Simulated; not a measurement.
Geometry optimisation, RKS PBE-D4/STO-3G.

The input (input.yaml):

```yaml
crystal:
  periodic: [false, false, false]
  atoms:
    - { symbol: C, position_ang: [-0.42729, 1.14723, -0.51994] }
    - { symbol: S, position_ang: [0.25087, 0.72614, 1.13078] }
    - { symbol: S, position_ang: [1.39519, -0.88168, 0.75686] }
    - { symbol: O, position_ang: [2.90521, -0.29886, 0.37023] }
    - { symbol: H, position_ang: [0.38326, 1.1864, -1.23975] }
    - { symbol: H, position_ang: [-0.8904, 2.12267, -0.42009] }
    - { symbol: H, position_ang: [-1.17044, 0.41073, -0.80884] }
    - { symbol: H, position_ang: [3.47971, -0.29088, 1.14356] }
basis:
  gaussian: { orbitals: STO-3G }
hamiltonian:
  xc: pbe
  dispersion: d4
relax:
  f_tol: 0.015
  max_steps: 40
```

Launched with:

```bash
$ dft run input.yaml --threads 1 --pin off --max-ram 2048MiB --backend cpu --events-out ev --progress --plain --runs-dir out
```

Where does it end, and by what steps?

The run converged. Limits of this set-up: minimal basis. After 8 steps the energy has fallen by 0.594 eV; H7 moved furthest, 0.17 Å.

```tsv
step	energy less start (eV)	largest force component (eV/Å)	accepted
0	0.0000	5.199	yes
1	-0.5273	1.525	yes
2	-0.4907	1.933	no
3	-0.5627	0.724	yes
4	-0.5716	0.750	yes
5	-0.5923	0.096	yes
6	-0.5929	0.104	yes
7	-0.5940	0.022	yes
8	-0.5942	0.005	yes
```

```xyz
8
Properties=species:S:1:pos:R:3
C -0.382 1.155 -0.484
S 0.272 0.821 1.202
S 1.331 -0.972 0.844
O 2.877 -0.370 0.235
H 0.431 1.317 -1.219
H -0.992 2.076 -0.437
H -1.026 0.332 -0.853
H 3.415 -0.237 1.123
```

Run time: 16 s on 1 thread of Arm Neoverse V1 (shared host), peak memory 0.12 GiB.
